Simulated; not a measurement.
Computed with an electronic-structure code on PBE0-D4/def2-TZVP structures; ΔE is electronic, products minus reactants. CCSD(T)/CBS is the MP2 limit (def2-TZVPP, def2-QZVPP) plus CCSD(T) − MP2 in def2-TZVPP, frozen cores. DFT in def2-TZVPP. B3LYP here is the variant with VWN-RPA as its local correlation; programs differ in this. Each species was taken in one conformer, which may not be the lowest.

`COC1(F)C=C1` → `C=C(O)C(=C)F`  (isomerisation)

`COC1(F)C=C1`:

Cartesian coordinates in Å:
```
C 0.477 1.665 0.055
O -0.316 0.686 0.698
C -0.549 -0.421 -0.063
F -1.347 -0.073 -1.141
C -0.687 -1.739 0.515
C 0.370 -1.540 -0.227
H -0.029 2.069 -0.826
H 1.446 1.248 -0.245
H 0.639 2.463 0.778
H -1.274 -2.411 1.120
H 1.269 -1.946 -0.663
```

`C=C(O)C(=C)F`:

Cartesian coordinates in Å:
```
C -1.185 1.169 -0.576
C -0.082 0.499 -0.242
O 1.185 0.938 -0.442
C -0.109 -0.818 0.394
C 0.940 -1.540 0.753
F -1.350 -1.278 0.604
H -1.132 2.144 -1.046
H -2.159 0.746 -0.381
H 1.149 1.803 -0.860
H 1.934 -1.157 0.577
H 0.810 -2.507 1.218
```

Task: Is it downhill or uphill in electronic energy at CCSD(T)/CBS, and by how much? (An estimate is asked.)

Result: Computed: Downhill: ΔE = -166.2 kJ/mol.

Task: What do these levels give: PBE-D4, r2SCAN-D4, B3LYP-D4, B2PLYP, r2SCAN, PBE0, SCS-MP2/def2-TZVPP, CCSD(T)/def2-TZVPP, HF/def2-QZVPP, MP2/def2-QZVPP, SCS-MP2/def2-QZVPP, HF/CBS(def2)? (Estimate.)

Result: The calculation gave: PBE-D4 -164.5, r2SCAN-D4 -168.6, B3LYP-D4 -174.9, B2PLYP -170.0, r2SCAN -168.4, PBE0 -158.0, SCS-MP2/def2-TZVPP -161.0, CCSD(T)/def2-TZVPP -167.5, HF/def2-QZVPP -167.1, MP2/def2-QZVPP -159.5, SCS-MP2/def2-QZVPP -160.2, HF/CBS(def2) -167.1 kJ/mol.

Largest T1 diagnostic among the species: 0.012.

From PBE to PBE0 (25 % exact exchange), in def2-TZVPP and without D4, ΔE moves by +5.6 kJ/mol.

Wall times of runs on species here (11 atoms): PBE-D4/def2-TZVPP single point (2 runs), 2 to 2.3 s each; PBE0-D4/def2-TZVPP single point (2 runs), 2.3 to 2.6 s each; B3LYP-D4/def2-TZVPP single point (2 runs), 3.6 to 4 s each; PBE0-D4/def2-TZVP relaxation (2 runs), 19 to 25 s each; MP2/def2-QZVPP single point (2 runs), 22 to 28 s each; CCSD(T)/def2-TZVPP single point (2 runs), 3 to 3.7 min each. They ran on 4 threads of Arm Neoverse V2. The hosts were shared with other jobs. The program was a development build.
